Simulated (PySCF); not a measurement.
**One shape, several levels: doublet CH4S+**

Aim: a comparison of 4 runs (U-wB97X/cc-pVTZ, UBHLYP/cc-pVTZ, UM06-2X/cc-pVTZ, UM06-L/cc-pVTZ) of doublet CH4S+. 

Program for the calculation: PySCF 2.14.0.

## (1) The system as given

CH4S+ has 6 atoms, charge +1, and is taken as a doublet. SMILES of the parent species: `CS`. Geometry: relaxed at PBE0-D4/def2-TZVP. That shape belongs to the parent species and isn't relaxed for this state.

Bond lengths: C1–S2 1.806 Å, C1–H3 1.089 Å, C1–H4 1.090 Å, C1–H5 1.089 Å, S2–H6 1.342 Å. Angles: C1–S2–H6 97.1°, S2–C1–H3 111.5°, S2–C1–H4 106.2°, S2–C1–H5 111.5°, H3–C1–H4 108.6°, H3–C1–H5 110.3°, H4–C1–H5 108.6°.

## (2) The energy at U-wB97X/cc-pVTZ (run 1)

run.py reads:

```python
from pyscf import gto, dft

system = gto.M(
    atom=[
    ('C', (-0.144730, -0.282510, -0.375110)),
    ('S', (0.565000, 0.041950, 1.253720)),
    ('H', (-1.183620, 0.040360, -0.430010)),
    ('H', (-0.109440, -1.363350, -0.511920)),
    ('H', (0.439040, 0.186520, -1.166170)),
    ('H', (0.433740, 1.377050, 1.229490)),
],
    verbose=3,
    max_memory=1860,
    spin=1,
    charge=1,
    basis='cc-pvtz',
)

myscf = dft.UKS(system)
myscf.xc = 'wb97x'
myscf.conv_tol = 1e-10
myscf.grids.level = 5
myscf.kernel()
if not myscf.converged:
    myscf = myscf.newton().run(myscf.mo_coeff, myscf.mo_occ)

etot = myscf.e_tot
print('E(%s) = %.9f' % ('WB97X', etot))
```

Command:

```
$ OMP_NUM_THREADS=1 python run.py
```

What it wrote:

```text
WARN: HOMO -0.297255733774781 >= LUMO -0.297255733774779

converged SCF energy = -438.372047688204  <S^2> = 0.75517032  2S+1 = 2.0051637
E(WB97X) = -438.372047688
```

It took 66 s on 1 thread of Arm Neoverse V1, shared host; peak memory 0.66 GiB.

## (3) The energy at UBHLYP/cc-pVTZ (run 2)

calc.py reads:

```python
from pyscf import gto, dft

molecule = gto.M(
    atom='''
C     -0.273500    -0.533867    -0.708855
S      1.067695     0.079274     2.369187
H     -2.236718     0.076269    -0.812601
H     -0.206812    -2.576358    -0.967389
H      0.829665     0.352472    -2.203742
H      0.819650     2.602247     2.323399
''',
    charge=1,
    verbose=4,
    basis='cc-pvtz',
    max_memory=1860,
    unit='bohr',
    spin=1,
)

mf = dft.UKS(molecule, xc='bhandhlyp')
mf.grids.level = 5
mf.conv_tol = 1e-10
mf.kernel()
if not mf.converged:
    mf = mf.newton().run(mf.mo_coeff, mf.mo_occ)

e_tot = mf.e_tot
print('E(%s) = %.9f' % ('BHLYP', e_tot))
```

Command:

```
$ OMP_NUM_THREADS=1 python calc.py
```

What it wrote:

```text
PySCF version 2.14.0

[... 104 lines left out ...]
converged SCF energy = -438.362354608676  <S^2> = 0.75687074  2S+1 = 2.006859
E(BHLYP) = -438.362354609
```

Wall time 38 s (1 thread of Arm Neoverse V1, shared host); peak memory 0.65 GiB.

Run 3 isn't shown in full; the table further down has it.

## (4) The energy at UM06-L/cc-pVTZ (run 4)

run.py reads:

```python
from pyscf import gto, dft

molecule = gto.M(
    atom='''
C   -0.144730  -0.282510  -0.375110
S    0.565000   0.041950   1.253720
H   -1.183620   0.040360  -0.430010
H   -0.109440  -1.363350  -0.511920
H    0.439040   0.186520  -1.166170
H    0.433740   1.377050   1.229490
''',
    verbose=4,
    basis='cc-pvtz',
    charge=1,
    spin=1,
    max_memory=1860,
)

calc0 = dft.UKS(molecule)
calc0.xc = 'm06-l'
calc0.conv_tol = 1e-10
calc0.grids.level = 5
calc0.kernel()
if not calc0.converged:
    calc0 = calc0.newton().run(calc0.mo_coeff, calc0.mo_occ)

energy = calc0.e_tot
print(f'total energy: {energy:.8f} hartree')
```

Command:

```
$ OMP_NUM_THREADS=1 python run.py
```

What it wrote:

```text
PySCF version 2.14.0

[... 104 lines left out ...]
converged SCF energy = -438.378275686964  <S^2> = 0.7558778  2S+1 = 2.0058692
total energy: -438.37827569 hartree
```

It took 1.7 min on 1 thread of Arm Neoverse V1, shared host; peak memory 0.71 GiB.

## (5) Overview of the runs

| run | level | energy (Eh) | HOMO energy (eV) | LUMO energy (eV) | ⟨S²⟩ | wall time |
| --- | --- | --- | --- | --- | --- | --- |
| 1 | U-wB97X/cc-pVTZ | -438.372048 | -18.59 | -9.63 | 0.755 | 66 s |
| 2 | UBHLYP/cc-pVTZ | -438.362355 | -17.50 | -10.64 | 0.757 | 38 s |
| 3 | UM06-2X/cc-pVTZ | -438.340484 | -17.29 | -10.78 | 0.755 | 89 s |
| 4 | UM06-L/cc-pVTZ | -438.378276 | -14.89 | -12.72 | 0.756 | 1.7 min |

## (6) Summary of results

| quantity | value |
| --- | --- |
| run 4: total energy | -438.37828 Eh |
| run 4: HOMO energy (highest over α and β) | -14.89 eV |
| run 4: LUMO energy (lowest over α and β) | -12.72 eV |
| run 4: ⟨S²⟩ | 0.756 |

Totals of different functionals can't be ranked against each other. All runs together took 5 min, the longest 1.7 min.
